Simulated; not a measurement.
What a trial cell of InFe relaxes into

These are results of DFT PBE, scalar-relativistic, plane waves, PAW, not measurements. Cutoff 420 eV, Γ-centred k mesh, Gaussian smearing, collinear spin, first started from parallel moments.

The start puts InFe on the zinc blende structure type (F-43m, No. 216), with In in place of Zn, Fe in place of S, at a guessed volume.

```xyz
2
Lattice="0.0000 2.6965 2.6965 2.6965 0.0000 2.6965 2.6965 2.6965 0.0000" Properties=species:S:1:pos:R:3 pbc="T T T"
In    0.0000    0.0000    0.0000
Fe    4.0447    4.0447    4.0447
```

Cell and atoms relax at zero pressure; the relaxation can't lower the symmetry of the start. After a coarse first stage the cell is made exact in the group found at 0.06 Å.

The zero of energy is the elements' standard structures at the same level; no fitted shifts are applied.

(1) Which crystal results?

(2) What are its volume, energy, gap and moment?

Answers

(1) It keeps F-43m (No. 216). The result has the zinc blende structure. Conventional cell: a = 6.056 Å. In has 4 Fe at 2.62 Å; Fe is coordinated by 4 In at 2.62 Å.

Space group F-43m (No. 216). a = 6.056 Å, b = 6.056 Å, c = 6.056 Å, α = 90.00°, β = 90.00°, γ = 90.00°
```tsv
atom	site	symmetry	x	y	z
In	4a	-43m	0.0000	0.0000	0.0000
Fe	4c	-43m	0.2500	0.2500	0.2500
```

(2) The volume per atom is 27.77 Å³ and the density is 5.10 g/cm³. The energy over the elements is 1.22 eV/atom. The gap on the 16×16×16 mesh is 0 eV (a metal) and the net moment per atom is 1.29 μB. The largest site moment is 2.73 μB.

The final run used a 16×16×16 mesh on its 2-atom cell and 0.10 eV smearing. For metals, differences of a few meV/atom aren't resolved. A structure relaxed within its symmetry needn't be a true minimum. The steps took of the order of 2.1 core-minutes in all.